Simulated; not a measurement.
**Surface energy of the (110) face (lowest termination tried) of zinc-blende BP at several levels of theory**

No measured value is used here.

```tsv
level (code)	value (J/m²)
PBE	1.95
PBEsol	2.21
r²SCAN	2.10
HSE06	2.14
```

Computed faces are unreconstructed. Values are at the level's own equilibrium cell; HSE06 at the r²SCAN cell. The program's density-functional and Hartree–Fock values are scalar-relativistic unless marked +SOC, with PAW data made under PBE.

The program is a first-principles code.
